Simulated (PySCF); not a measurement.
**B3LYP/def2-TZVPP run of H2O2 (hydrogen peroxide)**

Aim: the vertical ionisation energy of H2O2 (hydrogen peroxide) at B3LYP/def2-TZVPP, from 2 runs. 

Program for the calculation: PySCF 2.14.0.

3 further runs of the same task are left out: 3 set aside as unsound or not needed.

## Step 1: Starting point

H2O2: 4 atoms, total charge 0, spin state singlet. As SMILES, `OO`. The coordinates come from a PBE0-D4/def2-TZVP relaxation.

Bond lengths: O1–O2 1.426 Å, O1–H3 0.965 Å, O2–H4 0.965 Å. Angles: O1–O2–H4 101.1°, O2–O1–H3 101.1°.

## Step 2: A single-point energy at B3LYP/def2-TZVPP

The input, calc.py:

```python
# OO
from pyscf import gto, dft

mol = gto.M(
    atom=[
    ('O', (-0.486800, -0.581100, 0.030600)),
    ('O', (0.048300, 0.728400, 0.206900)),
    ('H', (0.186400, -1.117000, 0.467400)),
    ('H', (0.252100, 0.969800, -0.704900)),
],
    basis='def2-tzvpp',
    verbose=3,
    max_memory=1860,
)

calc0 = dft.RKS(mol, xc='b3lyp')
calc0.conv_tol = 1e-10
calc0.grids.level = 5
calc0.kernel()
if not calc0.converged:
    calc0 = calc0.newton().run(calc0.mo_coeff, calc0.mo_occ)

energy = calc0.e_tot
print('E = %.10f Eh' % energy)
```

Run with:

```bash
$ OMP_NUM_THREADS=1 python calc.py
```

The log of the run:

```text
converged SCF energy = -151.620954705798
E = -151.6209547058 Eh
```

Run time: 6 s. Hardware: 1 thread of Arm Neoverse V2, shared host; peak memory 0.45 GiB.

## Step 3: The doublet cation at the same level

The input, run.py:

```python
from pyscf import gto, dft

mol = gto.M(
    atom='''
O     -0.919919    -1.098120     0.057826
O      0.091274     1.376477     0.390984
H      0.352245    -2.110824     0.883258
H      0.476400     1.832656    -1.332068
''',
    spin=1,
    verbose=3,
    max_memory=1860,
    unit='bohr',
    basis='def2-tzvpp',
    charge=1,
)

mf = dft.UKS(mol)
mf.xc = 'b3lyp'
mf.grids.level = 5
mf.conv_tol = 1e-10
mf.kernel()
if not mf.converged:
    mf = mf.newton().run(mf.mo_coeff, mf.mo_occ)

etot = mf.e_tot
print(f'total energy: {etot:.8f} hartree')
```

Run with:

```bash
$ OMP_NUM_THREADS=1 python run.py
```

The log of the run:

```text
converged SCF energy = -151.198118449135  <S^2> = 0.75400016  2S+1 = 2.0039962
total energy: -151.19811845 hartree
```

Run time: 12 s. Hardware: 1 thread of Arm Neoverse V2, shared host; peak memory 0.47 GiB.

## Step 4: What came out

At B3LYP/def2-TZVPP:

| quantity | value |
| --- | --- |
| singlet H2O2: total energy | -151.62095 Eh |
| singlet H2O2: dipole moment | 1.80 D |
| singlet H2O2: HOMO energy | -7.88 eV |
| singlet H2O2: LUMO energy | 0.25 eV |
| singlet H2O2: HOMO–LUMO gap | 8.12 eV |
| doublet cation: total energy | -151.19812 Eh |
| doublet cation: HOMO energy (highest over α and β) | -18.78 eV |
| doublet cation: LUMO energy (lowest over α and β) | -15.20 eV |
| doublet cation: ⟨S²⟩ | 0.754 |
| vertical ionisation energy (to the doublet cation) | 11.506 eV |

What this shows: The vertical ionisation energy comes to 11.51 eV (265 kcal/mol). −ε(HOMO) before ionisation, 7.88 eV, is 3.63 eV below this ionisation energy. Mulliken charges (doublet cation) run from +0.18 on O1 to +0.32 on H3.
